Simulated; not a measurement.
in.yaml

```yaml
crystal:
  periodic: [false, false, false]
  atoms:
    - {symbol: N, position_ang: [0.000000, 0.000000, 0.048778]}
    - {symbol: C, position_ang: [0.000000, 0.000000, -0.973910]}
    - {symbol: H, position_ang: [0.000000, 0.000000, 0.925132]}
basis:
  gaussian: {orbitals: 6-31G}
correlation: {method: fic_nevpt4_sd, electrons: outside_noble_gas, active_space: {window: {electrons: 6, orbitals: 6}}}
scf: {lower_state_search: off}
```

```sh
$ dft run in.yaml --threads 1 --pin off --events-out ev --progress --plain --max-ram 2393MiB
```

The program prints:

```
these checks for a lower state are left out or cut short: stability, starts, cluster_reference, orbital_swaps, neighbouring_geometries, increment
291 factors; integrals over basis functions are off by at most 1.6e-4 eV
mean field evaluation 1: about -2522.7392 eV, gradient 1.9e1 eV
mean field evaluation 2: about -2522.7534 eV, gradient 1.9e1 eV
mean field evaluation 4: about -2523.5255 eV, gradient 2.2e0 eV
mean field evaluation 8: about -2523.5361 eV, gradient 6.7e-3 eV
mean field -2523.53610652 eV, -92.7382414005 hartree, gradient 2.5e-6 eV, S^2 0.000000; 0 other end points of the search recorded, 0 dependent functions left out
reference -2523.53610652 eV, -92.7382414005 hartree; 7, 7 occupied and 13, 13 virtual orbitals, 291 factors
state -2525.95958249 eV, -92.8273024997 hartree
state -2525.95958249 eV, -92.8273024997 hartree; corrected -2528.33054303 eV, -92.9144336923 hartree
Total energy: -2528.33054303 eV, -92.9144336923 hartree
Checks for a lower state left out: stability, starts, cluster_reference, orbital_swaps, neighbouring_geometries, increment
```

Ran on 1 thread of Arm Neoverse V1, shared host: 0.69 s wall, 0.09 GiB peak host memory.
